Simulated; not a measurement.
Rock-salt MgSe, treated with PBE0 (PAW).

Settings: plane-wave cutoff 500 eV, 8×8×8 k mesh, gaussian smearing 0.02 eV, scalar-relativistic PAW data made under PBE.

The cell is the one relaxed with r²SCAN: a = b = c = 5.4721 Å, α = β = γ = 90.00°.

Question: Estimate the band gap that the calculation returns.

Answer: 
- band gap: 3.34 eV (on the SCF k mesh)

Note: cell and atoms aren't relaxed at this level (pressure -0.2 GPa).

Spin–orbit coupling is not included.

The computed numbers hold no vibrational or temperature effects.

The program is a first-principles code.
